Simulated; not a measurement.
One change: `CCCCF` becomes `CCCCN`.

PBE0-D4/def2-TZVP geometries, multiplicity 1. Each molecule was computed in one conformer, which needn't be the lowest.

```csv
property,`CCCCF`
HOMO–LUMO gap (B3LYP/def2-TZVPP) / eV,9.80
HOMO–LUMO gap (ωB97M-V/def2-TZVPP) / eV,14.11
size of the dipole moment (B3LYP/def2-TZVPP) / D,1.75
LUMO energy (PBE0/def2-TZVPP) / eV,1.29
LUMO energy (PBE/def2-TZVPP) / eV,0.50
size of the dipole moment (PBE/def2-TZVPP) / D,1.64
```

Q: What does the change do to each property? (Estimate.)

A: the program gave:
```
                                        property  `CCCCN`  shift
           HOMO–LUMO gap (B3LYP/def2-TZVPP) / eV     7.25  -2.55
         HOMO–LUMO gap (ωB97M-V/def2-TZVPP) / eV    11.64  -2.47
size of the dipole moment (B3LYP/def2-TZVPP) / D     1.24  -0.51
              LUMO energy (PBE0/def2-TZVPP) / eV     1.04  -0.25
               LUMO energy (PBE/def2-TZVPP) / eV     0.23  -0.27
  size of the dipole moment (PBE/def2-TZVPP) / D     1.21  -0.43
```

With PBE0 the HOMO rises by 2.27 eV and the LUMO falls by 0.25 eV, so the gap narrows by about 2.52 eV. PBE moves the HOMO by 2.19 eV and ωB97M-V by 2.20 eV. Dipoles are sizes alone; their direction can turn.

B3LYP here is the variant with VWN-RPA as its local correlation; programs differ in this.

Positive LUMOs are unbound, so they and the gaps depend on the basis.

Wall-clock times of runs on species here (14 to 16 atoms): PBE0-D4/def2-TZVPP single point (2 runs), 1.9 to 3.3 s each; wB97M-V/def2-TZVPP single point (2 runs), 7 to 15 s each; PBE0-D4/def2-TZVP relaxation (2 runs), 16 to 24 s each; PBE0-D4/def2-TZVP vibrational analysis, 3.5 min. They ran on 4 threads of Arm Neoverse V1 or Intel Xeon 6975P-C. The hosts were shared, so the times are rough. The program was a development build.
